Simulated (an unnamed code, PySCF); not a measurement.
Dimer: H2O (SMILES O) (first 3 atoms) with ClF (SMILES FCl); geometry from B3LYP-D3(BJ)/def2-TZVP, rigid monomers moved along the line of their centres of mass till O1···Cl5 is 3.43 Å.
(charge 0, multiplicity 1):
| atom | x (Å) | y (Å) | z (Å) |
|---|---|---|---|
| O | -0.3291 | 0.4642 | 0.0271 |
| H | -0.7149 | -0.3333 | -0.3545 |
| H | 0.5468 | 0.5502 | -0.3677 |
| F | 0.5462 | -0.7137 | 4.9095 |
| Cl | 0.2428 | -0.3039 | 3.3192 |

Counterpoise-corrected where a basis set is named; no monomer relaxation.

Correlated levels freeze the cores. CBS(a, b) extrapolates the correlation energy as X⁻³ and adds the Hartree–Fock energy of set b.

Programs: unnamed code (Gaussian orbitals); PySCF for the dispersion terms.

PBE/def2-TZVPPD gives -113.6 meV for the interaction energy.

Task: Predict the shift from PBE, with its sign, for: PBE-D3(BJ)/def2-TZVPPD, r2SCAN/def2-TZVPPD, B3LYP/def2-TZVPPD, wB97M-V/def2-TZVPPD, MP2/CBS(aug-cc-pV(T+d)Z, aug-cc-pV(Q+d)Z), MP2/CBS(aug-cc-pV(T+d)Z, aug-cc-pV(Q+d)Z) + ΔCCSD(T)/aug-cc-pV(T+d)Z.

Result: PBE-D3(BJ)/def2-TZVPPD -13.7; r2SCAN/def2-TZVPPD -3.3; B3LYP/def2-TZVPPD 22.3; wB97M-V/def2-TZVPPD 4.3; MP2/CBS(aug-cc-pV(T+d)Z, aug-cc-pV(Q+d)Z) 4.8; MP2/CBS(aug-cc-pV(T+d)Z, aug-cc-pV(Q+d)Z) + ΔCCSD(T)/aug-cc-pV(T+d)Z 7.3 meV. 4 of 6 lie above PBE; the widest gap is to B3LYP/def2-TZVPPD.

The unnamed code is a quantum-chemistry and plane-wave program.
